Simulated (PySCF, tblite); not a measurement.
# C₅H₁₀: bond homolysis

Aim: compute the bond homolysis of C₅H₁₀ (`CCC1CC1`).

Programs: tblite 0.8.0 and PySCF 2.14.0, with routines of our own; each step states its level. All values are computed. Atoms count from 0.

## 1. The system as given

15 atoms, charge 0, multiplicity 1; geometry from: start built from the parent or by distance geometry.

## 2. Relaxing the molecule with GFN2-xTB

Job settings and geometry (Å):

```
{"job": {"kind": "relax", "xc": "GFN2-xTB", "basis": "xTB"}, "charge": 0, "multiplicity": 1}
C      1.966500    -0.410200     0.049200
C      0.720900     0.076600    -0.745000
C     -0.335900     0.533900     0.200300
C     -1.335700    -0.421500     0.770300
C     -1.790100     0.530600    -0.253400
H      2.725000    -0.735600    -0.640900
H      1.696400    -1.235500     0.701700
H      2.366300     0.409600     0.682300
H      1.029800     0.885100    -1.385200
H      0.364700    -0.750400    -1.356300
H     -0.041500     1.373800     0.803700
H     -1.264100    -1.489200     0.517800
H     -1.672300    -0.265900     1.827100
H     -2.008800     0.140300    -1.258000
H     -2.429900     1.374400     0.042400
```

On the command line:

```console
> OMP_NUM_THREADS=1 python redox_run.py task.json out
```

This one command runs all jobs of the session in turn.

Log:

```text
step      E/eV     max force
  0    -429.29497    1.844
  1    -429.38701    0.526
  2    -429.39446    0.224
  3    -429.39725    0.121
  4    -429.39863    0.092
  5    -429.39919    0.078
  6    -429.39992    0.054
  7    -429.40030    0.049
  8    -429.40051    0.032
  9    -429.40062    0.026
 10    -429.40073    0.030
 11    -429.40082    0.029
 12    -429.40089    0.028
 13    -429.40097    0.027
 14    -429.40105    0.021
 15    -429.40114    0.024
 16    -429.40123    0.026
 17    -429.40130    0.023
 18    -429.40135    0.015
 19    -429.40137    0.014
 20    -429.40139    0.011
 21    -429.40140    0.014
 22    -429.40142    0.013
 23    -429.40143    0.009
```

Relaxation path:

```csv
step,energy from step 0 (eV),largest force (eV/Å)
0,0.0000,1.8441
1,-0.0920,0.5264
2,-0.0995,0.2238
3,-0.1023,0.1206
4,-0.1037,0.0923
5,-0.1042,0.0780
6,-0.1050,0.0535
7,-0.1053,0.0495
8,-0.1055,0.0317
9,-0.1057,0.0262
10,-0.1058,0.0297
11,-0.1059,0.0286
12,-0.1059,0.0284
13,-0.1060,0.0269
14,-0.1061,0.0214
15,-0.1062,0.0242
16,-0.1063,0.0256
17,-0.1063,0.0234
18,-0.1064,0.0151
19,-0.1064,0.0137
20,-0.1064,0.0108
21,-0.1064,0.0144
22,-0.1064,0.0127
23,-0.1065,0.0090
```

Distances of close pairs at the start and the end, largest changes first:

```csv
bond,before (Å),after (Å),change (Å)
C3–H12,1.120,1.079,-0.041
C0–C1,1.555,1.526,-0.030
C3–C4,1.470,1.499,+0.029
C2–C4,1.523,1.498,-0.025
C0–H7,1.110,1.088,-0.022
C1–C2,1.490,1.510,+0.021
C4–H14,1.099,1.079,-0.020
C4–H13,1.100,1.080,-0.020
```

The end geometry stands in the next job.

## 3. Infrared spectrum with GFN2-xTB

Job settings and geometry (Å):

```
{"job": {"kind": "ir", "xc": "GFN2-xTB", "basis": "xTB"}, "charge": 0, "multiplicity": 1}
C      1.954834    -0.409052     0.049681
C      0.732940     0.067142    -0.730044
C     -0.359337     0.552762     0.193273
C     -1.326014    -0.426533     0.786358
C     -1.787191     0.542009    -0.260610
H      2.735180    -0.745535    -0.629150
H      1.686578    -1.233669     0.706147
H      2.354436     0.397621     0.660592
H      1.025721     0.877983    -1.402726
H      0.351118    -0.752042    -1.342955
H     -0.054624     1.379538     0.824876
H     -1.231617    -1.464975     0.506792
H     -1.655554    -0.280978     1.803805
H     -2.002023     0.157772    -1.246360
H     -2.433274     1.353935     0.036497
```

Log:

```text
mode    cm-1     km/mol
  1      86.6      0.01
  2     205.6      0.07
  3     234.1      0.12
  4     370.3      0.12
  5     437.0      0.27
  6     794.8      0.48
  7     803.8      6.95
  8     845.0      1.05
  9     859.2      0.97
 10     966.6      5.39
 11     988.9      4.46
 12    1011.5      2.36
 13    1068.1      1.71
 14    1071.1      0.39
 15    1094.5      0.28
 16    1102.0      1.20
 17    1119.7      1.11
 18    1157.9      0.00
 19    1195.6      0.02
 20    1254.9      0.73
 21    1256.5      1.12
 22    1323.6      3.74
 23    1402.9      1.27
 24    1413.2      1.05
 25    1442.7      0.06
 26    1490.2      0.03
 27    1497.1      0.75
 28    1502.1      2.48
 29    1507.7      2.43
 30    2957.9     48.40
 31    2980.5     28.45
 32    3029.9     17.08
 33    3033.5     50.50
 34    3036.7     66.07
 35    3039.1     33.59
 36    3088.1      8.02
 37    3088.4     19.08
 38    3089.4     39.66
 39    3108.1     88.31
ZPE 358.609  H(298)-E 376.617  G(298)-E 283.096 kJ/mol  S 313.67 J/(mol K)
```

Which atoms move in the most intense modes:

```csv
cm⁻¹,km/mol,atoms
2958,48.4,H8 83 %
2980,28.4,H9 84 %
3034,50.5,"H5 55 %, H6 27 %"
3037,66.1,"H10 65 %, H5 11 %, H6 11 %"
3039,33.6,"H6 53 %, H7 24 %, H5 11 %"
3088,19.1,"H13 37 %, H12 28 %, H14 16 %, H11 14 %"
3089,39.7,"H14 44 %, H12 39 %"
3108,88.3,"H12 24 %, H14 23 %, H11 21 %, H13 20 %"
```

## 4. Optimising the geometry at PBE0-D3(BJ)/def2-SVP

Settings changed since step 3:

```diff
@@ -1,2 +1,2 @@
-{"job": {"kind": "ir", "xc": "GFN2-xTB", "basis": "xTB"}, "charge": 0, "multiplicity": 1}
+{"job": {"xc": "PBE0", "basis": "def2-SVP", "d3": "d3bj", "grid": 1, "kind": "geom"}, "charge": 0, "multiplicity": 1}
 C      1.954834    -0.409052     0.049681
```

Log:

```text
step   0  E = -196.15147195  max force = 0.014867
step   1  E = -196.15289251  max force = 0.002792
step   2  E = -196.15291202  max force = 0.000136
step   3  E = -196.15291025  max force = 0.000119
optimisation converged
```

Wall time 48 s (1 thread of AMD EPYC, shared host).

Step by step:

```csv
step,energy from step 0 (eV),largest force component (eV/Å)
0,0.0000,0.7645
1,-0.0387,0.1436
2,-0.0392,0.0070
3,-0.0391,0.0061
```

Distances of close pairs at the start and the end, largest changes first:

```csv
bond,before (Å),after (Å),change (Å)
C3–H11,1.080,1.094,+0.015
C4–H13,1.080,1.094,+0.015
C0–H6,1.088,1.101,+0.014
C0–H7,1.088,1.102,+0.014
C4–H14,1.079,1.093,+0.014
C3–H12,1.079,1.093,+0.014
C0–H5,1.088,1.101,+0.013
C2–H10,1.084,1.097,+0.013
```

The next job starts from the end point, and lists it.

```csv
at the end point,value
point group (found at 0.08 Å tolerance),C1
"rotational constants (GHz, main isotopes)","11.921, 3.116, 2.809"
dipole moment (D),0.11
```

## 5. Single point (C₅H₁₀): B3LYP-D3(BJ)/def2-TZVP

Geometry: PBE0-D3(BJ)/def2-SVP.

Job settings and geometry (Å):

```
{"job": {"kind": "sp", "xc": "B3LYP", "basis": "def2-TZVP", "d3": "d3bj", "grid": 2}, "charge": 0, "multiplicity": 1}
C      1.958518    -0.425532     0.055679
C      0.743396     0.074059    -0.711617
C     -0.365872     0.558364     0.188503
C     -1.339456    -0.419254     0.779897
C     -1.790752     0.548999    -0.275702
H      2.751874    -0.775581    -0.622298
H      1.689964    -1.260542     0.721893
H      2.386679     0.371330     0.684643
H      1.040422     0.888961    -1.394999
H      0.351624    -0.731654    -1.357129
H     -0.082195     1.394963     0.838502
H     -1.235274    -1.471230     0.496327
H     -1.680214    -0.266868     1.807340
H     -1.995816     0.155618    -1.275971
H     -2.443411     1.374509     0.020167
```

Log:

```text
coarse grid: 11632 points
cycle   1  E = -196.5692735327  dE =  3.915e-01  |g| = 4.574e-01  |ddm| = 2.601e+00
cycle   2  E = -196.5361774726  dE =  3.310e-02  |g| = 5.860e-01  |ddm| = 9.233e-01
cycle   3  E = -196.6269804053  dE = -9.080e-02  |g| = 3.856e-02  |ddm| = 5.842e-01
cycle   4  E = -196.6271664183  dE = -1.860e-04  |g| = 2.608e-02  |ddm| = 4.992e-02
cycle   5  E = -196.6273207463  dE = -1.543e-04  |g| = 5.333e-03  |ddm| = 1.970e-02
cycle   6  E = -196.6273270811  dE = -6.335e-06  |g| = 8.544e-04  |ddm| = 4.665e-03
final grid: 109760 points
cycle   7  E = -196.6193584842  dE = -6.132e-05  |g| = 6.306e-03  |ddm| = 6.497e-02
cycle   8  E = -196.6193525989  dE =  5.885e-06  |g| = 7.889e-03  |ddm| = 1.115e-02
cycle   9  E = -196.6193684421  dE = -1.584e-05  |g| = 3.709e-04  |ddm| = 6.378e-03
cycle  10  E = -196.6193684631  dE = -2.102e-08  |g| = 2.348e-04  |ddm| = 5.181e-04
cycle  11  E = -196.6193684756  dE = -1.251e-08  |g| = 4.433e-05  |ddm| = 1.764e-04
cycle  12  E = -196.6193684760  dE = -4.238e-10  |g| = 8.456e-06  |ddm| = 4.181e-05
converged SCF energy = -196.6193684760
```

Run time: 24 s. Hardware: 1 thread of AMD EPYC, shared host.

## 6. Relaxing the molecule with GFN2-xTB

This step treats C₅H₉ radical, labelled `C[CH]C1CC1` (the label fixes atoms and charge, not where charge and spin sit).

Job settings and geometry (Å):

```
{"job": {"kind": "relax", "xc": "GFN2-xTB", "basis": "xTB"}, "charge": 0, "multiplicity": 2}
C      1.974800    -0.431600     0.050400
C      0.732700     0.082700    -0.734600
C     -0.348400     0.550800     0.191700
C     -1.341900    -0.404600     0.759300
C     -1.794000     0.545200    -0.264400
H      2.740900    -0.777300    -0.631100
H      1.690400    -1.254700     0.710900
H      2.398100     0.380300     0.689700
H      0.360600    -0.738500    -1.358400
H     -0.091600     1.392300     0.843800
H     -1.242200    -1.475200     0.489500
H     -1.688700    -0.273600     1.807200
H     -2.007000     0.158000    -1.259400
H     -2.436000     1.372600     0.011300
```

Log:

```text
step      E/eV     max force
  0    -412.96661    3.049
  1    -413.16897    1.872
  2    -413.25323    0.862
  3    -413.28451    0.375
  4    -413.29983    0.416
  5    -413.31272    0.487
  6    -413.32811    0.420
  7    -413.33883    0.303
  8    -413.34782    0.257
  9    -413.35542    0.264
 10    -413.36127    0.223
 11    -413.36538    0.162
 12    -413.36870    0.140
 13    -413.37242    0.156
 14    -413.37704    0.234
 15    -413.38197    0.232
 16    -413.38664    0.165
 17    -413.39146    0.186
 18    -413.39656    0.208
 19    -413.40109    0.154
 20    -413.40450    0.129
 21    -413.40698    0.106
 22    -413.40903    0.104
 23    -413.41093    0.098
 24    -413.41268    0.117
 25    -413.41442    0.117
 26    -413.41643    0.143
 27    -413.41857    0.108
 28    -413.42057    0.121
 29    -413.42253    0.116
 30    -413.42521    0.162
 31    -413.42904    0.237
 32    -413.43446    0.266
 33    -413.44018    0.200
 34    -413.44562    0.172
 35    -413.45036    0.179
 36    -413.45538    0.200
 37    -413.46111    0.252
 38    -413.46574    0.208
 39    -413.46829    0.244
 40    -413.47329    0.156
 41    -413.47653    0.198
 42    -413.48007    0.112
 43    -413.48311    0.111
 44    -413.48492    0.108
 45    -413.48615    0.093
 46    -413.48731    0.078
 47    -413.48832    0.085
 48    -413.48930    0.095
 49    -413.49003    0.067
 50    -413.49046    0.050
 51    -413.49072    0.048
 52    -413.49091    0.036
 53    -413.49104    0.028
 54    -413.49112    0.023
 55    -413.49117    0.020
 56    -413.49122    0.016
 57    -413.49126    0.017
 58    -413.49130    0.023
 59    -413.49134    0.019
 60    -413.49136    0.011
 61    -413.49137    0.010
 62    -413.49138    0.012
 63    -413.49140    0.014
 64    -413.49142    0.012
 65    -413.49143    0.009
```

Along the way: (not every step is listed)

```csv
step,energy from step 0 (eV),largest force (eV/Å)
0,0.0000,3.0488
1,-0.2024,1.8723
2,-0.2866,0.8625
3,-0.3179,0.3746
4,-0.3332,0.4162
5,-0.3461,0.4867
6,-0.3615,0.4204
7,-0.3722,0.3034
8,-0.3812,0.2565
13,-0.4058,0.1560
18,-0.4300,0.2079
23,-0.4443,0.0978
28,-0.4540,0.1212
33,-0.4736,0.2001
38,-0.4991,0.2078
43,-0.5165,0.1114
48,-0.5227,0.0946
53,-0.5244,0.0281
58,-0.5247,0.0232
60,-0.5247,0.0112
61,-0.5248,0.0098
62,-0.5248,0.0116
63,-0.5248,0.0142
64,-0.5248,0.0121
65,-0.5248,0.0093
```

Distances of close pairs at the start and the end, largest changes first:

```csv
bond,before (Å),after (Å),change (Å)
C0–C1,1.557,1.480,-0.076
C1–C2,1.499,1.439,-0.060
C2–C3,1.491,1.524,+0.033
C3–H11,1.112,1.079,-0.032
C3–H10,1.109,1.079,-0.029
C0–H7,1.117,1.089,-0.028
C3–C4,1.468,1.489,+0.021
C1–H8,1.096,1.077,-0.019
```

The final coordinates are the input of the step that follows.

## 7. Infrared spectrum with GFN2-xTB

Job settings and geometry (Å):

```
{"job": {"kind": "ir", "xc": "GFN2-xTB", "basis": "xTB"}, "charge": 0, "multiplicity": 2}
C      2.094122    -0.286718    -0.057336
C      0.648708    -0.470117    -0.319227
C     -0.371208     0.259618     0.385870
C     -1.694764    -0.401835     0.750491
C     -1.672499     0.647299    -0.305479
H      2.660981    -0.273810    -0.990254
H      2.499454    -1.109674     0.544232
H      2.279120     0.641300     0.480704
H      0.348229    -1.223083    -1.028728
H      0.005306     0.978434     1.104699
H     -1.836496    -1.426950     0.444530
H     -2.126237    -0.164464     1.710782
H     -1.798866     0.338268    -1.331521
H     -2.088142     1.617966    -0.082860
```

Log:

```text
mode    cm-1     km/mol
  1      63.1      1.56
  2      86.2      0.78
  3     264.8      0.21
  4     331.2      0.30
  5     429.9      0.30
  6     505.0     18.45
  7     795.8      0.43
  8     832.2      3.01
  9     852.2      1.58
 10     852.6      0.36
 11     979.1     12.07
 12    1000.4      1.66
 13    1004.6      3.62
 14    1044.1      3.99
 15    1050.1      7.09
 16    1086.7      0.55
 17    1142.2      5.61
 18    1155.9      0.10
 19    1218.7      0.19
 20    1247.9      0.64
 21    1272.0     24.63
 22    1401.2      3.91
 23    1410.4     11.71
 24    1429.5      0.06
 25    1467.7      0.40
 26    1470.1      2.91
 27    1490.7      2.42
 28    2886.1     43.76
 29    2972.5     42.32
 30    3020.6     21.70
 31    3036.2     36.73
 32    3085.5     20.60
 33    3086.5     21.54
 34    3094.0     11.09
 35    3102.0     25.20
 36    3113.8    104.01
ZPE 318.693  H(298)-E 337.847  G(298)-E 240.383 kJ/mol  S 326.90 J/(mol K)
```

Which atoms move in the most intense modes:

```csv
cm⁻¹,km/mol,atoms
1272,24.6,"C1 17 %, H9 17 %, H8 13 %, C2 11 %"
2886,43.8,H6 89 %
2972,42.3,H5 90 %
3021,21.7,H7 91 %
3036,36.7,H9 89 %
3086,21.5,"H13 75 %, H12 14 %"
3102,25.2,H8 83 %
3114,104.0,"H12 28 %, H10 24 %, H13 15 %, H11 14 %"
```

## 8. Geometry optimisation at PBE0-D3(BJ)/def2-SVP

This step treats C5H9 radical, labelled `C[CH]C1CC1` (the label fixes atoms and charge, not where charge and spin sit).

Settings changed since step 7:

```diff
@@ -1,2 +1,2 @@
-{"job": {"kind": "ir", "xc": "GFN2-xTB", "basis": "xTB"}, "charge": 0, "multiplicity": 2}
+{"job": {"xc": "PBE0", "basis": "def2-SVP", "d3": "d3bj", "grid": 1, "kind": "geom"}, "charge": 0, "multiplicity": 2}
 C      2.094122    -0.286718    -0.057336
```

Log:

```text
step   0  E = -195.49138623  max force = 0.016360
step   1  E = -195.49311625  max force = 0.002432
step   2  E = -195.49317214  max force = 0.000390
step   3  E = -195.49323701  max force = 0.001666
step   4  E = -195.49330787  max force = 0.003434
step   5  E = -195.49334574  max force = 0.001662
step   6  E = -195.49336563  max force = 0.000429
step   7  E = -195.49337038  max force = 0.000093
optimisation converged
```

It took 2 min on 1 thread of AMD EPYC, shared host.

The steps of the relaxation:

```csv
step,energy from step 0 (eV),largest force component (eV/Å)
0,0.0000,0.8413
1,-0.0471,0.1251
2,-0.0486,0.0201
3,-0.0504,0.0857
4,-0.0523,0.1766
5,-0.0533,0.0855
6,-0.0539,0.0221
7,-0.0540,0.0048
```

Close pairs (by a distance rule), those that changed most:

```csv
bond,before (Å),after (Å),change (Å)
C1–C2,1.439,1.463,+0.024
C1–H8,1.077,1.096,+0.019
C4–H12,1.079,1.094,+0.015
C3–H11,1.079,1.094,+0.015
C3–H10,1.079,1.093,+0.014
C0–H7,1.089,1.103,+0.014
C4–H13,1.079,1.093,+0.014
C2–C4,1.524,1.510,-0.014
```

The next job starts from the end point, and lists it.

```csv
at the end point,value
point group (found at 0.08 Å tolerance),C1
"rotational constants (GHz, main isotopes)","14.196, 2.854, 2.711"
dipole moment (D),0.28
⟨S²⟩,0.755
```

## 9. Single point (C₅H₉ radical, C[CH]C1CC1): B3LYP-D3(BJ)/def2-TZVP

Geometry: PBE0-D3(BJ)/def2-SVP.

Job settings and geometry (Å):

```
{"job": {"kind": "sp", "xc": "B3LYP", "basis": "def2-TZVP", "d3": "d3bj", "grid": 2}, "charge": 0, "multiplicity": 2}
C      2.087514    -0.253561    -0.082602
C      0.659491    -0.286138    -0.486215
C     -0.392612     0.344467     0.310605
C     -1.570870    -0.466167     0.839225
C     -1.782406     0.530479    -0.248662
H      2.761087    -0.399228    -0.941619
H      2.337044    -1.049373     0.650194
H      2.352008     0.703105     0.398155
H      0.347925    -0.985550    -1.270501
H     -0.044103     1.133533     0.987123
H     -1.597470    -1.528431     0.581238
H     -1.936576    -0.235278     1.843785
H     -1.961038     0.158312    -1.261674
H     -2.308124     1.459924    -0.014171
```

Log:

```text
coarse grid: 11016 points
cycle   1  E = -195.9119890881  dE =  4.269e-01  |g| = 2.969e-01  |ddm| = 1.872e+00
cycle   2  E = -195.8943590379  dE =  1.763e-02  |g| = 3.576e-01  |ddm| = 7.341e-01
cycle   3  E = -195.9630876168  dE = -6.873e-02  |g| = 2.704e-02  |ddm| = 5.236e-01
cycle   4  E = -195.9633430735  dE = -2.555e-04  |g| = 1.948e-02  |ddm| = 4.087e-02
cycle   5  E = -195.9635285650  dE = -1.855e-04  |g| = 5.130e-03  |ddm| = 1.938e-02
cycle   6  E = -195.9635449568  dE = -1.639e-05  |g| = 1.021e-03  |ddm| = 6.982e-03
cycle   7  E = -195.9635461239  dE = -1.167e-06  |g| = 4.097e-04  |ddm| = 2.847e-03
final grid: 104392 points
cycle   8  E = -195.9560464523  dE = -5.525e-05  |g| = 4.124e-03  |ddm| = 5.237e-02
cycle   9  E = -195.9560421939  dE =  4.258e-06  |g| = 4.998e-03  |ddm| = 9.100e-03
cycle  10  E = -195.9560550640  dE = -1.287e-05  |g| = 2.770e-04  |ddm| = 5.120e-03
cycle  11  E = -195.9560550874  dE = -2.348e-08  |g| = 1.792e-04  |ddm| = 3.739e-04
cycle  12  E = -195.9560551024  dE = -1.493e-08  |g| = 2.685e-05  |ddm| = 1.378e-04
cycle  13  E = -195.9560551027  dE = -3.737e-10  |g| = 5.533e-06  |ddm| = 4.158e-05
converged SCF energy = -195.9560551027
```

Run time: 37 s. Hardware: 1 thread of AMD EPYC, shared host.

## 10. Geometry optimisation at PBE0-D3(BJ)/def2-SVP

This step treats C2H5 radical, labelled `[CH2]C` (the label fixes atoms and charge, not where charge and spin sit).

Job settings and geometry (Å):

```
{"job": {"xc": "PBE0", "basis": "def2-SVP", "d3": "d3bj", "grid": 1, "kind": "geom"}, "charge": 0, "multiplicity": 2}
C      1.989910    -0.437878     0.025042
C      0.933579    -0.008740    -0.903786
H      2.868248    -0.818363    -0.516301
H      1.644715    -1.245966     0.669732
H      2.336259     0.393050     0.639451
H      0.938523     0.982097    -1.313183
H      0.217911    -0.713350    -1.278939
```

Log:

```text
step   0  E = -78.99759830  max force = 0.013659
step   1  E = -78.99863354  max force = 0.002396
step   2  E = -78.99864593  max force = 0.000103
optimisation converged
```

It took 5.9 s on 1 thread of AMD EPYC, shared host.

Relaxation path:

```csv
step,energy from step 0 (eV),largest force component (eV/Å)
0,0.0000,0.7024
1,-0.0282,0.1232
2,-0.0285,0.0053
```

Close pairs (by a distance rule), those that changed most:

```csv
bond,before (Å),after (Å),change (Å)
C1–H6,1.072,1.093,+0.021
C1–H5,1.072,1.093,+0.021
C0–H3,1.090,1.102,+0.012
C0–H4,1.090,1.102,+0.012
C0–C1,1.471,1.482,+0.011
C0–H2,1.100,1.110,+0.010
```

The end geometry:

```xyz
7
C2H5
C     1.99108   -0.43954    0.02655
C     0.92421   -0.00298   -0.90435
H     2.88079   -0.82617   -0.51237
H     1.65507   -1.25395    0.68830
H     2.35126    0.38720    0.65974
H     0.92902    1.00205   -1.33418
H     0.19689   -0.71625   -1.30079
```

```csv
at the end point,value
point group (found at 0.08 Å tolerance),Cs
"rotational constants (GHz, main isotopes)","102.4, 22.781, 21.085"
dipole moment (D),0.30
⟨S²⟩,0.755
```

(Continued in part 2 of 4.)
